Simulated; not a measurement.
A made-up structure of C$_{4}$H$_{5}$ (charge -1), singlet:

```
9
angstrom
C -0.6484 0.8638 -0.2629
C 0.7071 0.6035 -0.5265
C 0.5448 -0.7258 0.2214
C -0.9187 -0.3218 0.4421
H -1.2868 1.7147 -0.5222
H 1.5545 1.2923 -0.4643
H 0.3559 0.4080 0.4543
H 0.6926 -1.6319 -0.3881
H -1.7959 -0.9705 0.3639
```

It is relaxed with PBE-D4/def2-SVPD and then PBE0-D4/def2-TZVPD. Atoms count as bonded within 1.22 times the sum of their covalent radii (H–H: 0.88 Å). The end point is not checked to be a true minimum.

Problem. Does its bonding change? (A judgement: the text doesn't fix the answer.)

Solution. By the calculation: Yes. Formed: none; broken: C3–H7.

Where it ends: The first stage lowers the energy by 5.03 eV in 12 steps. It ends as C₄H₅ ([CH]1[CH][CH2][CH]1), total charge -1:
```csv
atom,x (Å),y (Å),z (Å)
C1,-0.7929,0.8936,-0.3448
C2,0.6980,0.6411,-0.0869
C3,0.3117,-0.8159,0.1989
C4,-1.0239,-0.4632,-0.0619
H5,-1.3761,1.7618,-0.0251
H6,1.3595,0.7876,-0.9560
H7,1.1241,1.1927,0.7666
H8,0.8503,-1.7113,-0.1244
H9,-1.9456,-1.0542,-0.0486
```

The highest PBE0 orbital of the anion lies well above zero, so the extra electron may be unbound in the gas phase.

Labels in which every atom is bracketed show which atoms are joined, not bond orders.

For scale, one of the runs: PBE0-D4/def2-TZVPD relaxation, 193 basis functions, launched by `dft run in.yaml --threads 2 --pin off --events-out ev --progress --plain --max-ram 4352MiB`. The run took about 33 s on 2 CPU threads of an Arm Neoverse V2 (shared host).
